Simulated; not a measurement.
# Molecular dynamics of C₂H₄Cl

Input file:

```yaml
crystal:
  periodic: [false, false, false]
  atoms:
    - { symbol: H, position_ang: [-1.0642, -0.5876, -0.2749] }
    - { symbol: Cl, position_ang: [-2.4345, -1.6288, 0.0595] }
    - { symbol: C, position_ang: [0.043, 0.2137, -0.5068] }
    - { symbol: C, position_ang: [0.8842, 0.4138, 0.4627] }
    - { symbol: H, position_ang: [0.0421, 0.5681, -1.5177] }
    - { symbol: H, position_ang: [0.764, -0.0108, 1.4457] }
    - { symbol: H, position_ang: [1.7655, 1.0316, 0.3316] }
magnetization:
  spin_polarized: true
  initial_magnetization: 1
basis:
  gaussian: { orbitals: def2-SVP }
hamiltonian:
  xc: pbe
  dispersion: d4
md:
  timestep: 0.5
  n_steps: 150
  ensemble: nve
  temperature: 1000.0
  initial_velocities: maxwell_boltzmann
  seed: 221365
```

Launched with:

```bash
$ dft run input.yaml --threads 1 --pin off --max-ram 2048MiB --backend cpu --events-out ev --progress --plain --runs-dir out
```

It starts from a rough guess of a transition structure, not a stationary point.

Output, in part (step lines, the closing report, with atoms numbered from 0):

```
md step     0: t =     0.00 fs  T =  1000.0 K  F+E_penalty+E_count = -14645.32208776 eV  E_kin = 0.646300 eV  conserved = -14644.67578777 eV  (101 SCF iters)
[... lines left out ...]
Total energy: -14645.27935724 eV, -538.2040894518 hartree
Atom 0 at    -1.252983     0.421022     0.084857 Å, force    -5.003815     2.544150     2.007775 eV/Å
Atom 1 at    -2.237162    -1.543713     0.003519 Å, force    -0.064727    -0.434921     0.180921 eV/Å
Atom 2 at    -0.388331     0.162274    -0.292492 Å, force     5.235342    -1.536854    -0.267792 eV/Å
Atom 3 at     0.787217     0.246111     0.388350 Å, force    -1.684377     0.417662     0.464118 eV/Å
Atom 4 at    -0.361195    -0.367572    -1.182833 Å, force    -0.168417    -0.845725    -2.548962 eV/Å
Atom 5 at     0.782700     0.731242     1.350647 Å, force     0.247445     0.370879     0.852109 eV/Å
Atom 6 at     1.693981    -0.164905     0.033097 Å, force     1.438548    -0.515190    -0.688168 eV/Å
Dipole moment:     0.464638     0.293348     0.020923 e Å
```

The steps, from the saved trajectory:

| time (fs) | T (K) | potential energy less start (eV) | conserved less start (meV/atom) |
| --- | --- | --- | --- |
| 0 | 1000 | 0.000 | 0.00 |
| 2.5 | 1063 | -0.041 | 0.01 |
| 5 | 1066 | -0.043 | 0.00 |
| 7.5 | 837 | 0.105 | -0.13 |
| 10 | 834 | 0.106 | -0.10 |
| 12.5 | 1143 | -0.093 | -0.06 |
| 15 | 936 | 0.041 | -0.02 |
| 17.5 | 635 | 0.237 | 0.21 |
| 20 | 839 | 0.103 | -0.18 |
| 22.5 | 671 | 0.214 | 0.18 |
| 25 | 664 | 0.216 | -0.12 |
| 27.5 | 371 | 0.408 | 0.21 |
| 30 | 544 | 0.294 | -0.09 |
| 32.5 | 477 | 0.339 | 0.24 |
| 35 | 900 | 0.063 | -0.19 |
| 37.5 | 997 | 0.000 | -0.25 |
| 40 | 738 | 0.173 | 0.53 |
| 42.5 | 1326 | -0.216 | -0.70 |
| 45 | 693 | 0.198 | 0.02 |
| 47.5 | 593 | 0.264 | 0.17 |
| 50 | 1004 | -0.008 | -0.73 |
| 52.5 | 684 | 0.205 | 0.04 |
| 55 | 851 | 0.096 | -0.13 |
| 57.5 | 563 | 0.283 | 0.04 |
| 60 | 815 | 0.121 | 0.14 |
| 62.5 | 1364 | -0.241 | -0.76 |
| 65 | 1180 | -0.119 | -0.35 |
| 67.5 | 1070 | -0.048 | -0.33 |
| 70 | 381 | 0.403 | 0.44 |
| 72.5 | 1197 | -0.131 | -0.52 |
| 75 | 939 | 0.043 | 0.48 |

All steps were run. The conserved energy stayed within 1 meV per atom of its start (net change 0.48 meV per atom), so the integration is sound. A run of 0.075 ps of so small a system gives no equilibrium averages.

The planned step would form H1–C3 and break H1–Cl2. These pairs go: H1–C3 1.39 → 0.98 Å, H1–Cl2 1.75 → 2.20 Å. In the last frame they stand as after the step (other bonds may differ from the relaxed reactants and products). It ends as C2H4 + Cl. Pairs count as bonded within 1.25 times the sum of covalent radii (0.12 Å more for H–H).

Last frame:

```xyz
7
Properties=species:S:1:pos:R:3
H -1.253 0.421 0.085
Cl -2.237 -1.544 0.004
C -0.388 0.162 -0.292
C 0.787 0.246 0.388
H -0.361 -0.368 -1.183
H 0.783 0.731 1.351
H 1.694 -0.165 0.033
```

The run took 3.8 min on 1 thread of Intel(R) Xeon(R) 6975P-C (Granite Rapids), with other jobs on the host, peak memory 0.16 GiB.
